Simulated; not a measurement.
# C3H7FN2: two geometries relaxed

Aim: relax the geometries before and after the inversion of the pyramid at N5, and see whether they are two minima and how far apart in energy. SMILES of the start: CC(=N)C(N)F.

Program: an electronic-structure code. Level of theory: RKS PBE0-D4/def2-SVP. These are calculated values, not measurements.

## (1) The system as given

Bond lengths: C1–C2 1.519 Å, C2–N3 1.273 Å, C2–C4 1.491 Å, C4–N5 1.419 Å, C4–F6 1.421 Å, C1–H7 1.124 Å, C1–H8 1.051 Å, C1–H9 1.052 Å, N3–H10 1.019 Å, C4–H11 1.106 Å, N5–H12 0.995 Å, N5–H13 1.041 Å. Angles (14 of 19 angles, heavy atoms first): C1–C2–N3 118.3°, C1–C2–C4 122.6°, N3–C2–C4 119.0°, C2–C4–N5 114.2°, C2–C4–F6 110.8°, N5–C4–F6 105.2°, C2–C1–H7 105.1°, C2–C1–H8 110.8°, C2–C1–H9 109.2°, C2–N3–H10 110.1°, C2–C4–H11 109.9°, N5–C4–H11 113.0°, F6–C4–H11 103.0°, C4–N5–H12 109.8°.

Structure file:

```xyz
13

C    -0.1381   -1.5054    1.1673
C     0.4190   -0.3972    0.2898
N     1.6649   -0.1430    0.3561
C    -0.4218    0.3517   -0.6883
N     0.1871    1.5260   -1.2006
F    -1.6292    0.7923   -0.0825
H    -0.9401   -1.0158    1.7842
H     0.6101   -1.8991    1.7914
H    -0.6253   -2.2146    0.5618
H     1.9054    0.6014   -0.2969
H    -0.7768   -0.3322   -1.4814
H    -0.4548    2.0104   -1.7863
H     0.2199    2.1910   -0.3998
```

## (2) Relaxing end A

File input.yaml:

```yaml
crystal:
  periodic: [false, false, false]
  atoms:
    - { symbol: C, position_ang: [-0.1381, -1.5054, 1.1673] }
    - { symbol: C, position_ang: [0.419, -0.3972, 0.2898] }
    - { symbol: "N", position_ang: [1.6649, -0.143, 0.3561] }
    - { symbol: C, position_ang: [-0.4218, 0.3517, -0.6883] }
    - { symbol: "N", position_ang: [0.1871, 1.526, -1.2006] }
    - { symbol: F, position_ang: [-1.6292, 0.7923, -0.0825] }
    - { symbol: H, position_ang: [-0.9401, -1.0158, 1.7842] }
    - { symbol: H, position_ang: [0.6101, -1.8991, 1.7914] }
    - { symbol: H, position_ang: [-0.6253, -2.2146, 0.5618] }
    - { symbol: H, position_ang: [1.9054, 0.6014, -0.2969] }
    - { symbol: H, position_ang: [-0.7768, -0.3322, -1.4814] }
    - { symbol: H, position_ang: [-0.4548, 2.0104, -1.7863] }
    - { symbol: H, position_ang: [0.2199, 2.191, -0.3998] }
basis:
  gaussian: { orbitals: def2-SVP }
hamiltonian:
  xc: pbe0
  dispersion: d4
relax:
  f_tol: 0.015
  max_steps: 40
```

Started as:

```console
$ dft run input.yaml --threads 2 --pin off --max-ram 3072MiB --backend cpu --events-out ev --progress --plain --runs-dir out
```

What it wrote (excerpt; [...] marks lines left out):

```text
Warning: RAYON_NUM_THREADS=2 ignored (pool sized by the plan → 2); use --threads N
[...]
Functional definition: PBE0
[...]
1347 factors; integrals over basis functions are off by at most 3.3e-4 eV
[...]
mean field -8904.88274756 eV, -327.2484050264 hartree, gradient 8.4e-6 eV, S^2 0.000000; 0 other end points of the search recorded, 0 dependent functions left out
[...]
reference -8904.88277330 eV, -327.2484059724 hartree; 24, 24 occupied and 95, 95 virtual orbitals, 1347 factors
relax step   1: F+E_penalty+E_count = -8905.08827093 eV  Δ(F+E_penalty+E_count) = +0.000e0 eV  max|allowed force component| = 3.482e0 eV/Å  Δτ_max = 0.0000 Å  (28 SCF iters, accepted)
[...]
relax step   3: F+E_penalty+E_count = -8905.48165359 eV  Δ(F+E_penalty+E_count) = -5.858e-2 eV  max|allowed force component| = 5.197e-1 eV/Å  Δτ_max = 0.0725 Å  (30 SCF iters, accepted)
[...]
relax step   5: F+E_penalty+E_count = -8905.49983293 eV  Δ(F+E_penalty+E_count) = -9.043e-3 eV  max|allowed force component| = 1.831e-1 eV/Å  Δτ_max = 0.0427 Å  (32 SCF iters, accepted)
[...]
relax step   7: F+E_penalty+E_count = -8905.50274145 eV  Δ(F+E_penalty+E_count) = -2.909e-3 eV  max|allowed force component| = 3.588e-2 eV/Å  Δτ_max = 0.0355 Å  (32 SCF iters, accepted)
[...]
relax step   9: F+E_penalty+E_count = -8905.50328832 eV  Δ(F+E_penalty+E_count) = -2.695e-4 eV  max|allowed force component| = 2.128e-2 eV/Å  Δτ_max = 0.0135 Å  (32 SCF iters, accepted)
[...]
1347 factors; integrals over basis functions are off by at most 2.8e-4 eV
[...]
mean field -8905.29689510 eV, -327.2636246680 hartree, gradient 1.6e-5 eV, S^2 0.000000; 1 other end points of the search recorded, 0 dependent functions left out
[...]
reference -8905.29692141 eV, -327.2636256349 hartree; 24, 24 occupied and 95, 95 virtual orbitals, 1347 factors
Total energy: -8905.50339809 eV, -327.2712135128 hartree
Atom 0 at    -0.177851    -1.402565     1.171592 Å, force    -0.000865     0.002828    -0.000290 eV/Å
Atom 1 at     0.472031    -0.385901     0.287531 Å, force    -0.001684    -0.005841    -0.005050 eV/Å
Atom 2 at     1.724820    -0.189510     0.319838 Å, force    -0.003532    -0.001623     0.007019 eV/Å
Atom 3 at    -0.453038     0.353527    -0.676586 Å, force     0.005034    -0.001461    -0.005853 eV/Å
Atom 4 at     0.102494     1.572615    -1.101552 Å, force     0.002086     0.002810     0.003687 eV/Å
Atom 5 at    -1.695673     0.502967    -0.054560 Å, force    -0.005282     0.001734     0.001409 eV/Å
Atom 6 at    -0.914705    -0.921933     1.832121 Å, force     0.001227    -0.000872     0.001104 eV/Å
Atom 7 at     0.589808    -1.909105     1.768807 Å, force     0.000155    -0.000839    -0.000517 eV/Å
Atom 8 at    -0.730537    -2.145574     0.573799 Å, force    -0.000941     0.001133     0.000842 eV/Å
Atom 9 at     1.960377     0.537434    -0.367520 Å, force     0.005905     0.006007    -0.004994 eV/Å
Atom 10 at    -0.637549    -0.286375    -1.559243 Å, force     0.000581     0.000602     0.003525 eV/Å
Atom 11 at    -0.428604     2.010005    -1.847776 Å, force    -0.003171    -0.002143    -0.000470 eV/Å
Atom 12 at     0.208728     2.229914    -0.331652 Å, force     0.000487    -0.002337    -0.000413 eV/Å
Dipole moment:    -0.265867     0.273656    -0.319764 e Å
```

It took 39 s on 2 threads of Arm Neoverse V1, shared host; peak memory 0.28 GiB.

Step by step:

```csv
step,energy from step 1 (eV),largest force component (eV/Å)
1,0.0000,3.4823
2,-0.3348,1.1160
3,-0.3934,0.5197
4,-0.4025,0.3690
5,-0.4116,0.1831
6x,-0.4114,0.2975
7,-0.4145,0.0359
8,-0.4147,0.0650
9,-0.4150,0.0213
10,-0.4151,0.0070
```

Step 1 is the start. 1 step was tried and not accepted (marked x).

After: Bond lengths: C1–C2 1.496 Å, C2–N3 1.269 Å, C2–C4 1.527 Å, C4–N5 1.405 Å, C4–F6 1.398 Å, C1–H7 1.100 Å, C1–H8 1.097 Å, C1–H9 1.102 Å, N3–H10 1.028 Å, C4–H11 1.106 Å, N5–H12 1.015 Å, N5–H13 1.018 Å. Angles (14 of 19 angles, heavy atoms first): C1–C2–N3 121.3°, C1–C2–C4 116.0°, N3–C2–C4 122.6°, C2–C4–N5 111.8°, C2–C4–F6 108.0°, N5–C4–F6 113.2°, C2–C1–H7 110.4°, C2–C1–H8 109.4°, C2–C1–H9 110.8°, C2–N3–H10 108.6°, C2–C4–H11 109.0°, N5–C4–H11 109.1°, F6–C4–H11 105.6°, C4–N5–H12 112.9°.

## (3) End point B

The second end starts from a geometry with the move made by hand.

input.yaml: that of step 2 with these lines changed.

```diff
@@ -14,4 +14,4 @@
     - { symbol: H, position_ang: [-0.7768, -0.3322, -1.4814] }
-    - { symbol: H, position_ang: [-0.4548, 2.0104, -1.7863] }
-    - { symbol: H, position_ang: [0.2199, 2.191, -0.3998] }
+    - { symbol: H, position_ang: [0.33236, 1.43042, -2.18013] }
+    - { symbol: H, position_ang: [1.17666, 1.48607, -0.87849] }
 basis:
```

Started as:

```console
$ dft run input.yaml --threads 2 --pin off --max-ram 3072MiB --backend cpu --events-out ev --progress --plain --runs-dir out
```

What it wrote (excerpt; [...] marks lines left out):

```text
Warning: RAYON_NUM_THREADS=2 ignored (pool sized by the plan → 2); use --threads N
[...]
[... 1 set-up line as earlier in the session ...]
[...]
1351 factors; integrals over basis functions are off by at most 4.9e-4 eV
[...]
mean field -8904.33376351 eV, -327.2282302347 hartree, gradient 3.1e-5 eV, S^2 0.000000; 0 other end points of the search recorded, 0 dependent functions left out
[...]
reference -8904.33378765 eV, -327.2282311219 hartree; 24, 24 occupied and 95, 95 virtual orbitals, 1351 factors
relax step   1: F+E_penalty+E_count = -8904.54075438 eV  Δ(F+E_penalty+E_count) = +0.000e0 eV  max|allowed force component| = 3.505e0 eV/Å  Δτ_max = 0.0000 Å  (27 SCF iters, accepted)
[...]
relax step   4: F+E_penalty+E_count = -8905.21689794 eV  Δ(F+E_penalty+E_count) = -2.909e-2 eV  max|allowed force component| = 9.681e-1 eV/Å  Δτ_max = 0.1613 Å  (30 SCF iters, accepted)
[...]
relax step   7: F+E_penalty+E_count = -8904.94849292 eV  Δ(F+E_penalty+E_count) = +3.221e-1 eV  max|allowed force component| = 1.771e0 eV/Å  Δτ_max = 0.1999 Å  (30 SCF iters, rejected (line search))
[...]
relax step  10: F+E_penalty+E_count = -8905.31802070 eV  Δ(F+E_penalty+E_count) = -9.040e-3 eV  max|allowed force component| = 3.677e-1 eV/Å  Δτ_max = 0.0441 Å  (31 SCF iters, accepted)
[...]
relax step  13: F+E_penalty+E_count = -8905.39061007 eV  Δ(F+E_penalty+E_count) = -3.372e-2 eV  max|allowed force component| = 6.967e-1 eV/Å  Δτ_max = 0.0617 Å  (32 SCF iters, accepted)
[...]
relax step  14: F+E_penalty+E_count = -8905.37923224 eV  Δ(F+E_penalty+E_count) = +1.138e-2 eV  max|allowed force component| = 2.623e0 eV/Å  Δτ_max = 0.1929 Å  (30 SCF iters, rejected (line search))
[...]
1351 factors; integrals over basis functions are off by at most 7.0e-4 eV
```

## (4) More of the same log: end point B relaxed

Output, continued (excerpt; [...] marks lines left out):

```text
mean field -8905.24132590 eV, -327.2615825374 hartree, gradient 2.6e-5 eV, S^2 0.000000; 0 other end points of the search recorded, 0 dependent functions left out
[...]
reference -8905.24135205 eV, -327.2615834984 hartree; 24, 24 occupied and 95, 95 virtual orbitals, 1351 factors
relax step  15: F+E_penalty+E_count = -8905.44750710 eV  Δ(F+E_penalty+E_count) = -5.690e-2 eV  max|allowed force component| = 6.496e-1 eV/Å  Δτ_max = 0.0962 Å  (30 SCF iters, accepted)
[...]
relax step  17: F+E_penalty+E_count = -8905.48432745 eV  Δ(F+E_penalty+E_count) = -9.150e-3 eV  max|allowed force component| = 1.026e0 eV/Å  Δτ_max = 0.1500 Å  (30 SCF iters, accepted)
[...]
relax step  19: F+E_penalty+E_count = -8905.50220593 eV  Δ(F+E_penalty+E_count) = -6.345e-4 eV  max|allowed force component| = 9.390e-2 eV/Å  Δτ_max = 0.0244 Å  (31 SCF iters, accepted)
[...]
Atom 3 at    -0.267091     0.238184    -0.783747 Å, force    -0.013531    -0.001106     0.002029 eV/Å
Atom 4 at     0.422108     1.348791    -1.299806 Å, force     0.001636    -0.001365    -0.002624 eV/Å
Atom 5 at    -1.495843     0.573500    -0.206868 Å, force     0.006291    -0.000558    -0.002846 eV/Å
Atom 6 at    -0.891275    -0.747644     1.823837 Å, force    -0.000058    -0.000085    -0.000149 eV/Å
Atom 7 at     0.488761    -1.902582     1.867232 Å, force    -0.000183    -0.000199     0.000359 eV/Å
Atom 8 at    -0.842713    -2.085792     0.674636 Å, force     0.000324    -0.000298    -0.000441 eV/Å
Atom 9 at     2.147764     0.193055    -0.431808 Å, force     0.001298     0.001526     0.001274 eV/Å
Atom 10 at    -0.507185    -0.454933    -1.610905 Å, force     0.001908    -0.000684    -0.001930 eV/Å
Atom 11 at    -0.048610     1.771206    -2.093729 Å, force    -0.000277     0.001056     0.002464 eV/Å
Atom 12 at     0.587065     2.056801    -0.587486 Å, force     0.000895     0.002803    -0.000189 eV/Å
Dipole moment:    -0.229442     0.270688    -0.348740 e Å
```

Run time: 85 s. Hardware: 2 threads of Arm Neoverse V1, shared host; peak memory 0.29 GiB.

Step by step:

```csv
step,energy from step 1 (eV),largest force component (eV/Å)
1,0.0000,3.5048
2,-0.5424,1.3339
3,-0.6471,1.1944
4,-0.6761,0.9681
5,-0.7177,0.8550
6,-0.7298,1.0234
7x,-0.4077,1.7709
8,-0.7620,0.2053
9,-0.7682,0.2639
10,-0.7773,0.3677
11,-0.7922,0.5126
12,-0.8161,0.6400
13,-0.8499,0.6967
14x,-0.8385,2.6234
15,-0.9068,0.6496
16,-0.9344,0.9206
17,-0.9436,1.0258
18,-0.9608,0.1992
19,-0.9615,0.0939
20,-0.9625,0.0192
21,-0.9625,0.0412
22,-0.9626,0.0226
23,-0.9627,0.0135
```

Step 1 is the start. 2 steps were tried and not accepted (marked x).

After: Bond lengths: C1–C2 1.496 Å, C2–N3 1.269 Å, C2–C4 1.527 Å, C4–N5 1.405 Å, C4–F6 1.398 Å, C1–H7 1.100 Å, C1–H8 1.097 Å, C1–H9 1.102 Å, N3–H10 1.028 Å, C4–H11 1.106 Å, N5–H12 1.015 Å, N5–H13 1.018 Å. Angles (14 of 19 angles, heavy atoms first): C1–C2–N3 121.3°, C1–C2–C4 116.0°, N3–C2–C4 122.7°, C2–C4–N5 111.8°, C2–C4–F6 108.0°, N5–C4–F6 113.1°, C2–C1–H7 110.4°, C2–C1–H8 109.4°, C2–C1–H9 110.9°, C2–N3–H10 108.6°, C2–C4–H11 109.0°, N5–C4–H11 109.1°, F6–C4–H11 105.6°, C4–N5–H12 112.9°.

## (5) Summary of results

| quantity | value |
| --- | --- |
| end A | 8 moves, 0.415 eV lower |
| end B | 20 moves, 0.963 eV lower |
| largest difference between the ends | 0.01 Å |
| end B relative to end A | -0.000 eV |

**Reading.** The two relaxations end at one structure, within 0.01 Å: no second minimum was found from this start, which doesn't rule one out.
